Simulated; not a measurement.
Ideal-gas functions of CH₄BCl, SMILES `CBCl` at 800 K and 1 bar, from a frequency run at PBE0-D4/def2-TZVP.

Molar mass 62.31 g/mol, point group Cs (symmetry number 1), electronic degeneracy 1, moments of inertia 11.823, 99.052, 107.826 u Å². Harmonic wavenumbers (cm⁻¹, unscaled): 57, 322, 630, 688, 894, 924, 1039, 1166, 1323, 1442, 1446, 2638, 3031, 3086, 3150.

Use S(trans) = R[1.5 ln M + 2.5 ln T − 1.1517]; rotational temperatures θ = 24.2544 K / I; S(rot) = R[ln(√π/σ · √(T³/θAθBθC)) + 1.5]; for each mode x = 1.438777 ν̃/T, S = R[x/(eˣ − 1) − ln(1 − e⁻ˣ)] and H = RT x/(eˣ − 1); 1 cm⁻¹ = 0.0119627 kJ/mol; R = 8.31446 J/(mol·K).

Question: By hand: the entropy, in J/(mol·K).

Answer: Translation 180.9. Rotation: θ = 2.0515, 0.2449, 0.2249 K, giving 109.7. Vibration, mode by mode: 27.26, 12.97, 7.71, 7.05, 5.21, 4.99, 4.23, 3.53, 2.83, 2.39, 2.38, 0.42, 0.23, 0.21, 0.19, in all 81.6. Electronic 0.0. Sum 372.2 J/(mol·K).

Question: By hand: H − E and G − E in kJ/mol, counted from the electronic energy.

Answer: Zero-point energy ½ × 21836 × 0.0119627 = 130.6; thermal vibration 32.8; translation, rotation and pV give 4 RT = 26.6. H − E = 190.0 kJ/mol, and G − E = 190.0 − 800 × 372.2/1000 = -107.8 kJ/mol.

Vibration gives 22 % of the entropy, 27.3 J/(mol·K) of it from the mode under 150 cm⁻¹: soft modes count most, and the harmonic formula is weakest for them.

Wall times of runs on this molecule (7 atoms): PBE0-D4/def2-TZVP relaxation, 9 s; PBE0-D4/def2-TZVP vibrational analysis, 52 s. They ran on 2 threads (processor not recorded). The program was a development build.
